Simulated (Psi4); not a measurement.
**NOF (nitrosyl fluoride), step by step**

We compute a geometry optimisation (BLYP-D4/cc-pVTZ), then the harmonic vibrations, then a single-point energy (SCS-MP2/aug-cc-pVDZ), then the excited states (TD-BLYP/cc-pVTZ) of NOF (nitrosyl fluoride). 

Program for the calculation: Psi4 1.11.

## (1) The system as given

NOF has 3 atoms, charge 0, and is taken as a singlet. SMILES: `O=NF`. The coordinates come from a GFN2-xTB relaxation. The run starts from this shape.

Bond lengths: O1–N2 1.139 Å, N2–F3 1.492 Å. Angles: O1–N2–F3 111.3°.

## (2) A structure relaxation at BLYP-D4/cc-pVTZ (density fitting) (run 1)

calc.py

```python
import psi4

psi4.set_memory(1600000000)
psi4.set_num_threads(1)
psi4.set_output_file('psi4.out', False)

mol = psi4.geometry("""
O      1.66530225     0.45933573     0.96725632
N      0.27829997    -0.91016769     0.05497213
F     -1.94362111     0.45085086    -1.02224735
units au
symmetry c1
""")

psi4.set_options({
    'basis': 'cc-pVTZ',
    'geom_maxiter': 60,
})

e = psi4.optimize('blyp-d4')
print(f'total energy {e:.8f} hartree = {e * 27.211386:.5f} eV')
print(mol.to_string(dtype='xyz', units='Angstrom'))
```

The run is started by

```
$ python calc.py
```

psi4.out:

```text
Psi4 1.11 release

gradient() will perform analytic gradient computation.

   => Loading Basis Set <=

    Name: CC-PVTZ
    Role: ORBITAL
    Keyword: BASIS

   => BLYP-D4(BJ,EEQ)ATM: Empirical Dispersion <=

        a1 =       0.444889
        a2 =       4.093301
       alp =      16.000000
        s6 =       1.000000
        s8 =       2.340767
        s9 =       1.000000
        ga =       3.000000
        gc =       2.000000
        wf =       6.000000

         ---------------------------------------------------------
                                   SCF
                              RKS Reference
                        1 Threads,   1525 MiB Core
         ---------------------------------------------------------

  ==> Geometry <==

    Molecular point group: c1
    Full point group: Cs

    Geometry (in Bohr), charge = 0, multiplicity = 1:

       Center              X                  Y                   Z               Mass
    ------------   -----------------  -----------------  -----------------  -----------------
         O            2.070926841111     0.396455920898     0.000000000000    15.994914619570
         N            0.415864600684    -0.979169887872     0.000000000000    14.003074004430
         F           -2.050050230672     0.387933119140    -0.000000000000    18.998403162730

  Running in c1 symmetry.

  Rotational constants: A =      3.27993  B =      0.39786  C =      0.35482 [cm^-1]
  Rotational constants: A =  98329.88575  B =  11927.48738  C =  10637.18859 [MHz]
  Nuclear repulsion =   65.836732049838020

  Charge       = 0
  Multiplicity = 1
  Electrons    = 24
  Nalpha       = 12
  Nbeta        = 12

  ==> Algorithm <==

  SCF Algorithm Type is DF.
  DIIS enabled.
  MOM disabled.
  Fractional occupation disabled.
  Guess Type is SAD.
  Energy threshold   = 1.00e-08
  Density threshold  = 1.00e-08
  Integral threshold = 1.00e-12

  ==> Primary Basis <==

  Basis Set: CC-PVTZ
    Blend: CC-PVTZ
    Number of shells: 30
    Number of basis functions: 90
    Number of Cartesian functions: 105
    Spherical Harmonics?: true
    Max angular momentum: 3

  ==> DFT Potential <==

   => LibXC <=

    Version 7.1.2

   => Composite Functional: BLYP-D4BJEEQATM <=

    BLYP GGA Exchange-Correlation Functional

    Deriv               =              1
    GGA                 =           TRUE
    Meta                =          FALSE

    Exchange Hybrid     =          FALSE
    MP2 Hybrid          =          FALSE

   => Exchange Functionals <=

    1.0000     XC_GGA_X_B88

   => Correlation Functionals <=

    1.0000     XC_GGA_C_LYP

   => LibXC Density Thresholds  <==

    XC_GGA_C_LYP:  1.00E-14
    XC_GGA_X_B88:  1.00E-15

   => Molecular Quadrature <=

    Radial Scheme          =       TREUTLER
    Pruning Scheme         =           NONE
    Nuclear Scheme         =       TREUTLER

    Blocking Scheme        =         OCTREE
    BS radius alpha        =              1
    Pruning alpha          =              1
    Radial Points          =             75
    Spherical Points       =            302
    Total Points           =          64613
    Total Blocks           =            549
    Max Points             =            256
    Max Functions          =             90
    Weights Tolerance      =       1.00E-15

   => Loading Basis Set <=

    Name: (CC-PVTZ AUX)
    Role: JKFIT
    Keyword: DF_BASIS_SCF

  ==> Integral Setup <==

  DFHelper Memory: AOs need 0.016 GiB; user supplied 0.970 GiB.
  SCF_SUBTYPE=INCORE selected. In-core MEM_DF algorithm will be used.
  Using in-core AOs.

  ==> MemDFJK: Density-Fitted J/K Matrices <==

    J tasked:                   Yes
    K tasked:                    No
    wK tasked:                   No
    Memory [MiB]:               992
    Algorithm:                 Core
    Schwarz Cutoff:           1E-12
    Mask sparsity (%):       0.0000
    Fitting Condition:        1E-10

   => Auxiliary Basis Set <=

  Basis Set: (CC-PVTZ AUX)
    Blend: CC-PVTZ-JKFIT
    Number of shells: 75
    Number of basis functions: 237
    Number of Cartesian functions: 288
    Spherical Harmonics?: true
    Max angular momentum: 4

  Cached 100.0% of DFT collocation blocks in 0.148 [GiB].

  Minimum eigenvalue in the overlap matrix is 2.5314019231E-03.
  Reciprocal condition number of the overlap matrix is 6.0408866205E-04.
    Using symmetric orthogonalization.

  ==> Pre-Iterations <==

  SCF Guess: Superposition of Atomic Densities via on-the-fly atomic UHF (no occupation information).

   -------------------------
    Irrep   Nso     Nmo
   -------------------------
     A         90      90
   -------------------------
    Total      90      90
   -------------------------

  ==> Iterations <==

                           Total Energy        Delta E     RMS |[F,P]|

[... 3 lines left out ...]
   @DF-RKS iter   3:  -229.77708117804110   -2.49148e-01   2.76595e-03 ADIIS/DIIS
[... 3 lines left out ...]
   @DF-RKS iter   7:  -229.80164634529018   -9.10950e-06   9.74498e-06 DIIS
[... 3 lines left out ...]
   @DF-RKS iter  11:  -229.80164666819712   -1.81899e-12   2.40357e-09 DIIS
[... 35 lines left out ...]
    Nuclear Repulsion Energy =             65.8367320498380195
[... 3 lines left out ...]
    Empirical Dispersion Energy =          -0.0019257728288791
[... 17 lines left out ...]
 Dipole Y            :          0.0775056           -0.1911438           -0.1136381
[... 114 lines left out ...]
	Measures of convergence in internal coordinates in au.
[... 132 lines left out ...]
                           Total Energy        Delta E     RMS |[F,P]|
[... 4 lines left out ...]
   @DF-RKS iter   3:  -229.80311448686737   -2.69739e-02   1.59869e-04 ADIIS/DIIS
[... 3 lines left out ...]
   @DF-RKS iter   7:  -229.80319624073974   -1.08346e-08   4.66405e-07 DIIS
[... 9 lines left out ...]
    Final Occupation by Irrep:
[... 11 lines left out ...]
    Two-Electron Energy =                 176.2013883179916149
[... 3 lines left out ...]
    Total Energy =                       -229.8031962414398777
[... 57 lines left out ...]
    Weights Tolerance      =       1.00E-15
[... 48 lines left out ...]
	  Convergence Criteria     1.00e-06 *    3.00e-04 *             o    1.20e-03 *             o
[... 103 lines left out ...]
   @DF-RKS iter   1:  -229.80182978152175   -8.73982e-03   7.29448e-04 ADIIS/DIIS
[... 3 lines left out ...]
   @DF-RKS iter   5:  -229.80362738195234   -4.93761e-05   2.33323e-05 DIIS
[... 3 lines left out ...]
   @DF-RKS iter   9:  -229.80362909261697   -4.20641e-12   4.01074e-09 DIIS
[... 17 lines left out ...]
    Nuclear Repulsion Energy =             64.1476618598409232
[... 3 lines left out ...]
    Empirical Dispersion Energy =          -0.0019161170479437
[... 17 lines left out ...]
 Dipole Y            :          0.0456441           -0.2035257           -0.1578815
[... 83 lines left out ...]
	Measures of convergence in internal coordinates in au.
[... 90 lines left out ...]
                           Total Energy        Delta E     RMS |[F,P]|
[... 4 lines left out ...]
   @DF-RKS iter   3:  -229.80367132996037   -8.24084e-03   9.12209e-05 DIIS
[... 3 lines left out ...]
   @DF-RKS iter   7:  -229.80369702375367   -1.39360e-09   1.79108e-07 DIIS
[... 9 lines left out ...]
    Final Occupation by Irrep:
[... 11 lines left out ...]
    Two-Electron Energy =                 175.4699495340739475
[... 3 lines left out ...]
    Total Energy =                       -229.8036970238658228
[... 57 lines left out ...]
    Weights Tolerance      =       1.00E-15
[... 48 lines left out ...]
	  Convergence Criteria     1.00e-06 *    3.00e-04 *             o    1.20e-03 *             o
[... 86 lines left out ...]
   @DF-RKS iter   1:  -229.80360473453433    9.22223e-04   1.76386e-04 ADIIS/DIIS
[... 3 lines left out ...]
   @DF-RKS iter   5:  -229.80370990460230   -8.16190e-08   1.69706e-06 DIIS
[... 3 lines left out ...]
  Energy and wave function converged.
[... 17 lines left out ...]
    One-Electron Energy =                -443.4873569873992665
[... 3 lines left out ...]
    VV10 Nonlocal Energy =                  0.0000000000000000
[... 17 lines left out ...]
 Dipole Z            :          0.0000000            0.0000000            0.0000000
[... 87 lines left out ...]
	   Step    Total Energy     Delta E     Max Force     RMS Force      Max Disp      RMS Disp
[... 87 lines left out ...]
   @DF-RKS iter   0:  -229.80375183691066   -2.29804e+02   2.04008e-05
[... 3 lines left out ...]
   @DF-RKS iter   4:  -229.80371008871944   -8.23459e-08   2.11289e-06 DIIS
[... 3 lines left out ...]
  Energy and wave function converged.
[... 1 line left out ...]
  ==> Post-Iterations <==

   Electrons on quadrature grid:
      Ntotal   =   24.0000058674 ; deviation = 5.867e-06

    Orbital Energies [Eh]
    ---------------------

    Doubly Occupied:

       1A    -24.267295     2A    -18.939201     3A    -14.236892
       4A     -1.201090     5A     -1.033703     6A     -0.643361
       7A     -0.519176     8A     -0.508789     9A     -0.480866
      10A     -0.332331    11A     -0.317957    12A     -0.297434

    Virtual:

      13A     -0.172018    14A     -0.074215    15A      0.206104
      16A      0.364004    17A      0.366631    18A      0.410340
      19A      0.439951    20A      0.506075    21A      0.540433
[... 22 lines of this table left out ...]
      88A      8.762953    89A     10.182156    90A     13.497132

    Final Occupation by Irrep:
              A
    DOCC [    12 ]
    NA   [    12 ]
    NB   [    12 ]

  @DF-RKS Final Energy:  -229.80371010192329

   => Energetics <=

    Nuclear Repulsion Energy =             63.9678428494544917
    One-Electron Energy =                -443.4703403576615415
    Two-Electron Energy =                 175.4569955049238388
    DFT Exchange-Correlation Energy =     -25.7562944469685426
    Empirical Dispersion Energy =          -0.0019136516715145
    VV10 Nonlocal Energy =                  0.0000000000000000
    Total Energy =                       -229.8037101019232864

Computation Completed

Properties will be evaluated at   0.000000,   0.000000,   0.000000 [a0]

Properties computed using the SCF density matrix

 Multipole Moments:

 ------------------------------------------------------------------------------------
     Multipole            Electronic (a.u.)      Nuclear  (a.u.)        Total (a.u.)
 ------------------------------------------------------------------------------------

 L = 1.  Multiply by 2.5417464519 to convert [e a0] to [Debye]
 Dipole X            :         -0.4155372            1.0724513            0.6569142
 Dipole Y            :          0.0427864           -0.2053871           -0.1626007
 Dipole Z            :         -0.0000000            0.0000000           -0.0000000
 Magnitude           :                                                    0.6767387

 ------------------------------------------------------------------------------------

	total time  =          1 seconds =       0.02 minutes

         ------------------------------------------------------------
                                   SCF GRAD
         ------------------------------------------------------------

  ==> Geometry <==

    Molecular point group: c1
    Full point group: Cs

    Geometry (in Bohr), charge = 0, multiplicity = 1:

       Center              X                  Y                   Z               Mass
    ------------   -----------------  -----------------  -----------------  -----------------
         O            2.118304644538     0.392637560042     0.000000000000    15.994914619570
         N            0.482467999635    -1.013636519118     0.000000000000    14.003074004430
         F           -2.139029090140     0.416552005645    -0.000000000000    18.998403162730

  Nuclear repulsion =   63.967842849454492

   => Molecular Quadrature <=

    Radial Scheme          =       TREUTLER
    Pruning Scheme         =           NONE
    Nuclear Scheme         =       TREUTLER

    Blocking Scheme        =         OCTREE
    BS radius alpha        =              1
    Pruning alpha          =              1
    Radial Points          =             75
    Spherical Points       =            302
    Total Points           =          64650
    Total Blocks           =            549
    Max Points             =            256
    Max Functions          =             90
    Weights Tolerance      =       1.00E-15

  -Total Gradient:
     Atom            X                  Y                   Z
    ------   -----------------  -----------------  -----------------
       1        0.000010257878    -0.000023190624     0.000000000000
       2       -0.000036529538    -0.000001807517     0.000000000000
       3        0.000022573149    -0.000015405642    -0.000000000000

	total time  =          0 seconds =       0.00 minutes

    			-----------------------------------------

    			 OPTKING 3.0: for geometry optimizations

    			        with contributions from

    			-----------------------------------------

	                            ===> Fragment 1 <==

	 Z (Atomic Numbers)          Masses                          Geom
	       8.000000            15.994915          2.11830464  0.39263756  0.00000000
	       7.000000            14.003074          0.48246800 -1.01363652  0.00000000
	       9.000000            18.998403         -2.13902909  0.41655201 -0.00000000

	 - Coordinate -           - BOHR/RAD -       - ANG/DEG -
	 R(1,2)           =         2.157213           1.141548
	 R(2,3)           =         2.986250           1.580255
	 B(1,2,3)         =         1.932084         110.700260

	        --- Internal Coordinate Step in ANG or DEG, aJ/ANG or AJ/DEG ---
	-------------------------------------------------------------------------------
	           Coordinate      Previous         Force          Change          New
	           ----------      --------        ------          ------        ------
	               R(1,2)       1.14155       -0.00006       -0.00001       1.14153
	               R(2,3)       1.58026        0.00021        0.00011       1.58037
	             B(1,2,3)     110.70026       -0.00000       -0.00187     110.69839
	-------------------------------------------------------------------------------

	                                 ==> Convergence Check <==

	Measures of convergence in internal coordinates in au.

	Criteria marked as inactive (o), active & met (*), and active & unmet ( ).

	----------------------------------------------------------------------------------------------
	   Step    Total Energy     Delta E     Max Force     RMS Force      Max Disp      RMS Disp
	----------------------------------------------------------------------------------------------
	  Convergence Criteria     1.00e-06 *    3.00e-04 *             o    1.20e-03 *             o
	----------------------------------------------------------------------------------------------
	     6    -229.80371010   -1.89e-07 *    2.57e-05 *    1.65e-05 o    2.09e-04 *    1.23e-04 o  ~
	----------------------------------------------------------------------------------------------

Next Geometry in Ang
	Fragment 1 (Ang)

	    O   1.1209663217   0.2077736376   0.0000000000
	    N   0.2553571488  -0.5364165884   0.0000000000
	    F  -1.1319793046   0.2204542823  -0.0000000000

    Final optimized geometry and variables:
    Molecular point group: c1
    Full point group: Cs

    Geometry (in Bohr), charge = 0, multiplicity = 1:

    O            2.118304644538     0.392637560042     0.000000000000
    N            0.482467999635    -1.013636519118     0.000000000000
    F           -2.139029090140     0.416552005645    -0.000000000000

[set-up sections that repeat, and orbital energies of the middle runs, are left out above]
```

On the terminal:

```text
Optimizer: Optimization complete!
total energy -229.80371010 hartree = -6253.27746 eV
3
0 1 FNO
O                     1.120958543146     0.207774848827     0.000000000000
N                     0.255311070284    -0.536393345820     0.000000000000
F                    -1.131925447462     0.220429828446     0.000000000000
```

Wall time 13 s (1 thread of Intel Xeon 6975P-C (Granite Rapids), shared host); peak memory 0.42 GiB.

Step by step:

```csv
step,energy from the first frame kept (eV),largest force (eV/Å)
0,0.0000,1.4072
1,-0.0422,0.6579
2,-0.0539,0.4506
3,-0.0558,0.2022
4,-0.0561,0.0257
5,-0.0561,0.0019
```

After the run. Bond lengths: O1–N2 1.142 Å. A long bond or contact: N2–F3 1.580 Å.

## (3) The harmonic vibrations at BLYP-D4/cc-pVTZ (density fitting) (run 2)

job.in

```
memory 1.6 GB

molecule molecule1 {
  0 1
  O      0.903290     0.241058     0.523783
  N      0.178968    -0.499798     0.044594
  F     -1.070448     0.253657    -0.562424
}

set basis cc-pVTZ
set reference rks
set t 298.15
set rotational_symmetry_number 1

freq("blyp-d4")
print_variables()
```

The run is started by

```
$ psi4 -n 1 job.in job.out
```

job.out, cut to the lines that bear on the results:

```text
[...]
  Running in cs symmetry.
[...]
  Nuclear repulsion =   63.967844791105222
[...]
  Multiplicity = 1
[...]
  Nalpha       = 12
  Nbeta        = 12
[...]
    Number of basis functions: 90
[...]
   @DF-RKS iter   1:  -229.72708138585878   -3.04608e-01   7.63220e-03 DIIS/ADIIS
[...]
  Running in c1 symmetry.
[...]
   @DF-RKS iter  11:  -229.80371010188844   -8.49809e-11   6.68223e-09 DIIS
[...]
    Orbital Energies [Eh]
    ---------------------
    Doubly Occupied:
       1A    -24.267295     2A    -18.939201     3A    -14.236892
       4A     -1.201090     5A     -1.033703     6A     -0.643361
       7A     -0.519176     8A     -0.508788     9A     -0.480866
      10A     -0.332331    11A     -0.317957    12A     -0.297434
[...]
  @DF-RKS Final Energy:  -229.80371010188844
   => Energetics <=
    Nuclear Repulsion Energy =             63.9678379956381349
    One-Electron Energy =                -443.4703320100647943
    Two-Electron Energy =                 175.4569918486207882
    DFT Exchange-Correlation Energy =     -25.7562942844065965
    Empirical Dispersion Energy =          -0.0019136516759675
    VV10 Nonlocal Energy =                  0.0000000000000000
    Total Energy =                       -229.8037101018884414
[...]
  -Total Gradient:
     Atom            X                  Y                   Z
    ------   -----------------  -----------------  -----------------
       1        0.000010481326    -0.000022935804    -0.000000022865
       2       -0.000036688130    -0.000002132030     0.000000004290
       3        0.000022508333    -0.000015336101    -0.000000017929
[...]
  ==> Harmonic Vibrational Analysis <==
[...]
  Freq [cm^-1]                 489.3901            752.3211           1845.2274
[...]
  IR activ [km/mol]            69.6166             140.2369            229.7144
[...]
  Total E_0, Enthalpy at 0 [K]                                                         -229.79667754 [Eh]
[...]
  Total H, Enthalpy at  298.15 [K]                                                     -229.79257426 [Eh]
[...]
  Total G, Gibbs energy at  298.15 [K]                                                 -229.82084847 [Eh]
[...]
```

Standard output:

```text
Warning: used thermodynamics relations inappropriate for low-frequency modes: ['489.3901']
```

Run time: 24 s. Hardware: 1 thread of Intel Xeon 6975P-C (Granite Rapids), shared host; peak memory 0.41 GiB.

(Part 1 of 2 ends here.)
